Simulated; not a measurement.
Spectroscopic constants of ClO, multiplicity 2 (the spin of the measured ground state).

Seven points along R, fitted to fifth degree in 1/R; most abundant isotopes. In def2 and cc sets the state is the lowest found near the PBE0 minimum, followed along R.

Cores are frozen in the correlated methods. CBS(a, b) extrapolates the correlation energy as X⁻³ and adds the Hartree–Fock energy of set b.

Run with an electronic-structure code (Gaussian basis) for Hartree–Fock, density functionals and correlated methods. Values without a source in brackets are computed.

Quantity: r_e, from seven points a level.

Costs are ratios of core time to PBE/def2-TZVPP (roughly 9 s), for whole runs (searches for the state included, and forces where a run took them) on one shared machine, so rough; each error counts from the measured 1.5696 Å [Huber and Herzberg (1979), NIST Chemistry WebBook].

```json
[
 {"level": "CAM-B3LYP/def2-TZVPP", "basis functions": "73", "cost": "×0.9", "error (Å)": "-0.005"},
 {"level": "PBE/def2-TZVPP", "basis functions": "73", "cost": "×1", "error (Å)": "0.013"},
 {"level": "B3LYP/def2-TZVPP", "basis functions": "73", "cost": "×1", "error (Å)": "0.010"},
 {"level": "PBE0/def2-TZVPP", "basis functions": "73", "cost": "×1", "error (Å)": "-0.008"},
 {"level": "B97M-V/def2-TZVPP", "basis functions": "73", "cost": "×2", "error (Å)": "0.003"},
 {"level": "wB97M-V/def2-TZVPP", "basis functions": "73", "cost": "×2", "error (Å)": "-0.004"},
 {"level": "CCSD(T)/def2-TZVPP", "basis functions": "73", "cost": "×4", "error (Å)": "0.013"},
 {"level": "CCSD(T)/aug-cc-pV(T+d)Z", "basis functions": "101", "cost": "×9", "error (Å)": "0.012"},
 {"level": "CCSD(T)/def2-QZVPP", "basis functions": "127", "cost": "×20", "error (Å)": "0.004"},
 {"level": "CCSD(T)/CBS(def2-TZVPP, def2-QZVPP)", "basis functions": "-", "cost": "×20", "error (Å)": "0.001"},
 {"level": "CCSD(T)/aug-cc-pV(Q+d)Z", "basis functions": "169", "cost": "×40", "error (Å)": "0.004"},
 {"level": "CCSD(T)/CBS(aug-cc-pV(T+d)Z, aug-cc-pV(Q+d)Z)", "basis functions": "-", "cost": "×50", "error (Å)": "0.000"}
]
```

The cheapest listed level whose error stays within 0.005 Å: CAM-B3LYP/def2-TZVPP (-0.005 Å, cost ×0.9).

What the step from CCSD(T)/aug-cc-pV(T+d)Z to CCSD(T)/aug-cc-pV(Q+d)Z costs and buys: 101 to 169 functions, cost ×4 (rough); the error goes from 0.012 to 0.004 Å.

The program is a code for electronic structure.
